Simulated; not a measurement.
C₂H₃NO, SMILES OC1=CN1: vertical energies of changing the electron count, run with an electronic-structure code through its Python package.

`c2h3no.xyz`
```text
7

O    -0.70400    1.26830   -0.31090
C     0.30540    0.46220   -0.38520
C     0.68950   -0.23460    0.66100
N     0.20110   -0.87350   -0.36710
H    -1.52580    0.71650   -0.32760
H     0.24100   -0.07290    1.63350
H     0.85410   -1.33410   -0.94950
```

`run_ip.py`:
```python
'''Removing and adding an electron on C2H3NO at fixed geometry.'''

import dft as az


def single_point(molecule, charge=0, unpaired=0):
    calc = molecule.calculation().basis(gaussian='def2-SVPD').functional('cam_b3lyp')
    if charge:
        calc = calc.charge(charge)
    if unpaired:
        calc = calc.spin('collinear', total=unpaired)
    report = calc.run().report
    if report['published_state_doubts']:
        print('  doubts:', report['published_state_doubts'])
    return report['free_energy_ev']


def main() -> None:
    geometry = az.Crystal.molecule_from_extxyz('c2h3no.xyz')

    # total-energy differences at one geometry
    parent = single_point(geometry, 0, 0)
    cation = single_point(geometry, 1, 1)
    print(f'E(N)   = {parent:.5f} eV')
    print(f'E(N-1) = {cation:.5f} eV  (1 unpaired)')
    print(f'vertical ionisation energy {cation - parent:.3f} eV')
    anion = single_point(geometry, -1, 1)
    print(f'E(N+1) = {anion:.5f} eV  (1 unpaired)')
    print(f'vertical electron affinity {parent - anion:.3f} eV' + ('' if anion < parent else ' (unbound in this basis)'))
    print(f'fundamental gap IP - EA = {cation + anion - 2 * parent:.3f} eV')


if __name__ == '__main__':
    main()
```

What does it cost to change the electron count at this fixed geometry?

At this unrelaxed geometry removing an electron costs 8.57 eV and adding one releases 0.35 eV.

What the script printed:

```console
$ python run_ip.py
E(N)   = -5647.27929 eV
E(N-1) = -5638.70886 eV  (1 unpaired)
vertical ionisation energy 8.570 eV
E(N+1) = -5647.62736 eV  (1 unpaired)
vertical electron affinity 0.348 eV
fundamental gap IP - EA = 8.222 eV
```

What to keep in mind:
- Total energies depend on the basis set; only differences at equal settings carry meaning.
- The geometry is a force-field or estimated start, not a minimum of this method, and the basis set is short of its limit. All parts are taken at fixed geometry, without zero-point energy. At an unrelaxed start these energies can be a whole eV from those at the minimum, and a small affinity can change sign.
- Run time: 17 s on 1 thread of Arm Neoverse V1 (shared host), peak memory 0.31 GiB.
